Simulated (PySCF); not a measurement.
**What builds the first ionisation energy along group 16**

All values are computed (PySCF 2.14, energy differences of UHF-based or UKS calculations, no spin-orbit coupling). Each column adds one step, in eV (sums use unrounded values): valence MP2, valence CCSD, valence triples, then the next inner shell at CCSD(T) (O 1s, S 2s 2p, Se 3s 3p 3d, Te 4s 4p 4d, Po 5s 5p 5d). References (NIST) marked * lie between the lowest fine-structure levels; the others compare directly ((s) semi-empirical, (t) theoretical).

```csv
element,UHF,+ MP2,+ CCSD,+ (T),+ inner shell,sum,reference
"O [He] 2s2 2p4 → [He] 2s2 2p3 (def2-TZVPPD, non-relativistic)",12.025,1.259,0.038,0.041,0.008,13.371,13.608
"S [Ne] 3s2 3p4 → [Ne] 3s2 3p3 (def2-TZVPPD, non-relativistic)",9.233,0.736,0.106,0.036,0.006,10.117,10.336
"Se [Ar] 3d10 4s2 4p4 → [Ar] 3d10 4s2 4p3 (def2-TZVPPD, non-relativistic)",8.586,0.663,0.113,0.030,0.026,9.418,9.635
"Po [Xe] 4f14 5d10 6s2 6p4 → [Xe] 4f14 5d10 6s2 6p3 (def2-TZVPPD with the def2 core potential (60 electrons), ECP)",7.257,0.610,0.119,0.027,0.066,8.079,8.418 *
```

Problem. Estimate the missing row, Te [Kr] 4d10 5s2 5p4 → [Kr] 4d10 5s2 5p3 (def2-TZVPPD with the def2 core potential (28 electrons), ECP).

Solution. The calculation gives UHF 7.725; + MP2 0.591; + CCSD 0.122; + (T) 0.027; + inner shell 0.053; sum 8.517. The reference value is 8.749.

What remains against the references is mostly basis incompleteness and, for starred values, spin-orbit coupling.

These are valence bases, so the inner-shell step is incomplete.
